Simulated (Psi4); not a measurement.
**U-wB97X-D/def2-SVP (sweep point 6) run of C2H2F (SMILES C=[C]F)**

What is the vertical electron affinity of C2H2F at U-wB97X-D/def2-SVP (sweep point 6)? 

The results are computed with Psi4 1.11.

4 further runs of the same task are left out: 4 set aside as unsound or not needed.

### Step 1. The structure to begin with

The species is C2H2F (5 atoms), meant as a doublet with charge 0. As SMILES, `C=[C]F`. Geometry: relaxed at PBE0-D4/def2-TZVP.

Bond lengths: C1–C2 1.309 Å, C2–F3 1.302 Å, C1–H4 1.087 Å, C1–H5 1.080 Å. Angles: C1–C2–F3 130.3°, C2–C1–H4 120.7°, C2–C1–H5 119.9°, H4–C1–H5 119.4°.

### Step 2. A single-point energy at U-wB97X-D/def2-SVP (sweep point 6)

File calc.dat:

```
memory 1600 mb

molecule m {
  0 2
  C      0.92256429    -0.37870112     0.01587370
  C     -1.12004067     0.74398518     0.84489655
  F     -3.26091140     1.18958260    -0.28138022
  H      1.01043656    -1.11569430    -1.89993065
  H      2.54205958    -0.57863414     1.24249493
  units bohr
  symmetry c1
}

set basis def2-SVP
set reference uks
set puream true
set scf_type pk
set dft_radial_points 99
set dft_spherical_points 590
set maxiter 150

energy_value = energy('wb97x-d')
print_variables()
```

On the command line:

```
psi4 -n 1 calc.dat calc.out
```

calc.out:

```text
[...]
  Running in c1 symmetry.
[...]
  Nuclear repulsion =   60.961139755024917
[...]
  Multiplicity = 2
[...]
  Nalpha       = 12
  Nbeta        = 11
[...]
    Number of basis functions: 52
[...]
   @UKS iter   1:  -176.83999127262172   -4.36867e-01   8.58607e-03 ADIIS/DIIS
[...]
   @UKS iter  11:  -176.94639185352938   -4.80259e-09   2.50997e-07 DIIS
[...]
   @S^2 Observed:                7.633835937E-01
[...]
    Orbital Energies [Eh]
    ---------------------
    Alpha Occupied:
       1A    -24.868286     2A    -10.407639     3A    -10.309518
       4A     -1.360392     5A     -0.875521     6A     -0.714257
       7A     -0.611823     8A     -0.593138     9A     -0.592022
      10A     -0.517344    11A     -0.363229    12A     -0.350316
    Alpha Virtual:
      13A      0.087111    14A      0.175061    15A      0.186188
      16A      0.270037    17A      0.397498    18A      0.475313
      19A      0.531640    20A      0.550989    21A      0.573352
      22A      0.608712    23A      0.650378    24A      0.728654
      25A      0.756260    26A      0.803442    27A      0.887073
[...]
  @UKS Final Energy:  -176.94639185352938
   => Energetics <=
    Nuclear Repulsion Energy =             60.9611397550249166
    One-Electron Energy =                -362.7657601138993755
    Two-Electron Energy =                 140.1455688941784103
    DFT Exchange-Correlation Energy =     -15.2868123928526316
    Empirical Dispersion Energy =          -0.0005279959807078
    VV10 Nonlocal Energy =                  0.0000000000000000
    Total Energy =                       -176.9463918535293772
[...]
 Multipole Moments:
 ------------------------------------------------------------------------------------
     Multipole            Electronic (a.u.)      Nuclear  (a.u.)        Total (a.u.)
 ------------------------------------------------------------------------------------
 L = 1.  Multiply by 2.5417464519 to convert [e a0] to [Debye]
 Dipole X            :         -3.7400752            4.0554146            0.3153393
 Dipole Y            :          1.5542224           -1.7111878           -0.1569654
 Dipole Z            :          0.1495957           -0.2330006           -0.0834049
 Magnitude           :                                                    0.3619854
[...]
```

Wall time 7.5 s (1 thread of Intel Xeon 6975P-C (Granite Rapids), shared host); peak memory 0.6 GiB.

### Step 3. The singlet anion, same level

File job.dat:

```
memory 1600 MB

molecule mol {
  -1 1
  C      0.92256429    -0.37870112     0.01587370
  C     -1.12004067     0.74398518     0.84489655
  F     -3.26091140     1.18958260    -0.28138022
  H      1.01043656    -1.11569430    -1.89993065
  H      2.54205958    -0.57863414     1.24249493
  units bohr
  symmetry c1
}

set globals {
  basis                def2-SVP
  puream               true
  scf_type             pk
  dft_radial_points    99
  dft_spherical_points 590
}

e_tot, wfn = energy("wb97x-d", return_wfn=True)
print_variables()
```

On the command line:

```
psi4 -n 1 job.dat job.out
```

job.out:

```text
[...]
  Running in c1 symmetry.
[...]
  Nuclear repulsion =   60.961139755024917
[...]
  Multiplicity = 1
[...]
  Nalpha       = 12
  Nbeta        = 12
[...]
    Number of basis functions: 52
[...]
   @RKS iter   1:  -176.74793556006060   -3.44811e-01   1.10611e-02 ADIIS/DIIS
[...]
   @RKS iter   9:  -176.94318758676528   -3.70560e-08   5.26191e-07 DIIS
[...]
    Orbital Energies [Eh]
    ---------------------
    Doubly Occupied:
       1A    -24.568105     2A    -10.041003     3A    -10.018222
       4A     -1.061116     5A     -0.568798     6A     -0.423269
       7A     -0.313983     8A     -0.303994     9A     -0.292359
      10A     -0.242283    11A     -0.070366    12A      0.029209
[...]
  @RKS Final Energy:  -176.94318758676528
   => Energetics <=
    Nuclear Repulsion Energy =             60.9611397550249166
    One-Electron Energy =                -369.5451517218941149
    Two-Electron Energy =                 147.1069680004768259
    DFT Exchange-Correlation Energy =     -15.4656156243922105
    Empirical Dispersion Energy =          -0.0005279959807078
    VV10 Nonlocal Energy =                  0.0000000000000000
    Total Energy =                       -176.9431875867652764
[...]
 Multipole Moments:
 ------------------------------------------------------------------------------------
     Multipole            Electronic (a.u.)      Nuclear  (a.u.)        Total (a.u.)
 ------------------------------------------------------------------------------------
 L = 1.  Multiply by 2.5417464519 to convert [e a0] to [Debye]
 Dipole X            :         -4.6642159            4.0554146           -0.6088013
 Dipole Y            :          1.6792005           -1.7111878           -0.0319872
 Dipole Z            :         -0.5205021           -0.2330006           -0.7535026
 Magnitude           :                                                    0.9692412
[...]
```

Run time: 5.7 s. Hardware: 1 thread of Intel Xeon 6975P-C (Granite Rapids), shared host; peak memory 0.61 GiB.

### Step 4. What came out

Level: U-wB97X-D/def2-SVP (sweep point 6).

| quantity | value |
| --- | --- |
| doublet C2H2F: total energy | -176.94639 Eh |
| doublet C2H2F: dipole moment | 0.92 D |
| doublet C2H2F: HOMO energy (highest over α and β) | -9.53 eV |
| doublet C2H2F: LUMO energy (lowest over α and β) | -0.57 eV |
| doublet C2H2F: dispersion energy | -1.39 kJ/mol |
| doublet C2H2F: ⟨S²⟩ | 0.763 |
| singlet anion: total energy | -176.94319 Eh |
| singlet anion: HOMO energy | 0.79 eV |
| singlet anion: LUMO energy | 10.32 eV |
| singlet anion: HOMO–LUMO gap (to an unbound level, set by the basis) | 9.52 eV |
| singlet anion: dispersion energy | -1.39 kJ/mol |
| vertical electron affinity (to the singlet anion) | -0.087 eV |

The anion lies 0.09 eV (2.0 kcal/mol) above the neutral: the electron isn't bound at this level, and such a value depends on the basis. Without diffuse functions anions come out too high. The HOMO (singlet anion) lies at positive energy, 0.79 eV; only total energies tell whether the electron is bound.
